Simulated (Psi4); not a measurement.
**CHFO (formyl fluoride) at CEPA(0)/aug-pcseg-0**

Aim: the energy difference between two shapes of CHFO (formyl fluoride) at CEPA(0)/aug-pcseg-0, from 2 runs. 

The calculation is run with Psi4 1.11.

## Step 1: The molecule

The species is CHFO (4 atoms), meant as a singlet with charge 0. As SMILES, `O=CF`. The shape is that of a GFN2-xTB optimisation.

Bond lengths: O1–C2 1.171 Å, C2–F3 1.341 Å, C2–H4 1.098 Å. Angles: O1–C2–F3 122.3°, O1–C2–H4 129.0°, F3–C2–H4 108.7°.

## Step 2: Energy and forces at CEPA(0)/aug-pcseg-0

File job.in:

```
memory 1600 mb

molecule {
  O     -0.889680     0.196020     0.829980
  C     -0.049740     0.073340     0.022930
  F      0.584370    -1.090860    -0.181350
  H      0.355050     0.821510    -0.671560
  units angstrom
  no_reorient
  no_com
}

set {
  scf_type pk
}

gradient("cepa(0)/aug-pcseg-0")
```

The run is started by

```
psi4 -n 1 job.in job.out
```

job.out:

```text
[...]
  Running in c1 symmetry.
[...]
  Nuclear repulsion =   67.642179664515808
[...]
  Multiplicity = 1
[...]
  Nalpha       = 12
  Nbeta        = 12
[...]
    Number of basis functions: 42
[...]
   @RHF iter   1:  -212.01680395627960   -4.75419e-01   1.15865e-02 ADIIS/DIIS
[...]
      * SCS-MP2 total energy:                 -212.467985171011
[...]
      * MP2 total energy:                     -212.479486745127
[...]
      * SCS-MP2 total energy:                 -212.467958988930
[...]
      * MP2 total energy:                     -212.479463859594
[...]
   @RHF iter  14:  -212.11442751462300    3.41061e-13   5.48098e-11 DIIS
[...]
    Orbital Energies [Eh]
    ---------------------
    Doubly Occupied:
       1A    -26.377919     2A    -20.645149     3A    -11.474322
       4A     -1.693887     5A     -1.501533     6A     -0.921908
       7A     -0.816161     8A     -0.749897     9A     -0.740707
      10A     -0.656843    11A     -0.580702    12A     -0.532116
[...]
  @RHF Final Energy:  -212.11442751462300
   => Energetics <=
    Nuclear Repulsion Energy =             67.6302730779542713
    One-Electron Energy =                -426.1071137947706120
    Two-Electron Energy =                 146.3624132021933519
    Total Energy =                       -212.1144275146230029
[...]
 Multipole Moments:
 ------------------------------------------------------------------------------------
     Multipole            Electronic (a.u.)      Nuclear  (a.u.)        Total (a.u.)
 ------------------------------------------------------------------------------------
 L = 1.  Multiply by 2.5417464519 to convert [e a0] to [Debye]
 Dipole X            :          3.9014229           -3.4046343            0.4967887
 Dipole Y            :         13.8858945          -13.2030224            0.6828721
 Dipole Z            :         -9.2164036            8.4534611           -0.7629425
 Magnitude           :                                                    1.1380661
[...]
      * SCS-MP2 total energy:                 -212.468005528012
[...]
      * MP2 total energy:                     -212.479503802342
[...]
```

It took 20 s on 1 thread of AMD EPYC 9R45 (Zen 5), shared host; peak memory 0.22 GiB.

## Step 3: The distorted shape, same level

File chfo.xyz:

```xyz
4
CHFO
O     -0.804165     0.144753     0.774710
C     -0.046960     0.224478     0.016367
F      0.652287    -1.232796    -0.185713
H      0.348687     0.835658    -0.615754
```

File chfo.py:

```python
import psi4

psi4.set_memory(1600000000)
psi4.set_num_threads(1)
psi4.set_output_file('output.dat', False)

with open('chfo.xyz') as f:
    atoms = ''.join(f.readlines()[2:])
geom = psi4.geometry('0 1\n' + atoms + 'no_reorient\nno_com')

psi4.set_options({
    'scf_type': 'pk',
})

result = psi4.gradient("cepa(0)/aug-pcseg-0")
print('gradient / Eh bohr^-1')
print(result.np.round(6))
```

The run is started by

```
python chfo.py
```

output.dat:

```text
[...]
  Running in c1 symmetry.
[...]
  Nuclear repulsion =   66.032846945815677
[...]
  Multiplicity = 1
[...]
  Nalpha       = 12
  Nbeta        = 12
[...]
    Number of basis functions: 42
[...]
   @RHF iter   1:  -211.97100530520379   -5.93920e-01   1.14290e-02 ADIIS/DIIS
[...]
      * SCS-MP2 total energy:                 -212.417320183454
[...]
      * MP2 total energy:                     -212.429630109979
[...]
      * SCS-MP2 total energy:                 -212.416903920076
[...]
      * MP2 total energy:                     -212.429218317850
[...]
   @RHF iter  16:  -212.06011457865648    2.27374e-13   5.83875e-11 DIIS
[...]
    Orbital Energies [Eh]
    ---------------------
    Doubly Occupied:
       1A    -26.266797     2A    -20.694311     3A    -11.479506
       4A     -1.635385     5A     -1.502010     6A     -0.954411
       7A     -0.798588     8A     -0.747292     9A     -0.707213
      10A     -0.593045    11A     -0.584003    12A     -0.530360
[...]
  @RHF Final Energy:  -212.06011457865648
   => Energetics <=
    Nuclear Repulsion Energy =             66.0208482722046739
    One-Electron Energy =                -423.1760869328307422
    Two-Electron Energy =                 145.0951240819696011
    Total Energy =                       -212.0601145786564814
[...]
 Multipole Moments:
 ------------------------------------------------------------------------------------
     Multipole            Electronic (a.u.)      Nuclear  (a.u.)        Total (a.u.)
 ------------------------------------------------------------------------------------
 L = 1.  Multiply by 2.5417464519 to convert [e a0] to [Debye]
 Dipole X            :          0.9135681           -0.9373059           -0.0237378
 Dipole Y            :         16.2755697          -14.6516387            1.6239310
 Dipole Z            :         -8.0939318            7.5748549           -0.5190769
 Magnitude           :                                                    1.7050385
[...]
      * SCS-MP2 total energy:                 -212.417728051424
[...]
      * MP2 total energy:                     -212.430033502325
[...]
```

On the terminal:

```text
gradient / Eh bohr^-1
[[ 0.228033 -0.010774 -0.219456]
 [-0.166812  0.119123  0.121804]
 [-0.006294 -0.025918  0.01354 ]
 [-0.054927 -0.082431  0.084113]]
```

Wall time 22 s (1 thread of AMD EPYC 9R45 (Zen 5), shared host); peak memory 0.22 GiB.

## Step 4: What came out

At CEPA(0)/aug-pcseg-0:

```
                                 quantity          value
                first shape: total energy  -212.48612 Eh
          first shape: correlation energy     -371.7 mEh
    first shape: largest force on an atom     5.051 eV/Å
            distorted shape: total energy  -212.43334 Eh
      distorted shape: correlation energy     -373.6 mEh
distorted shape: largest force on an atom    16.284 eV/Å
   energy change with the atoms displaced       1.436 eV
```

In words: With the atoms displaced the energy rises by 1.44 eV (139 kJ/mol). The first shape isn't relaxed at this level, so the change isn't measured from a minimum. The largest force (first shape) is 5.05 eV/Å: the shape isn't a stationary point for this species at this level.
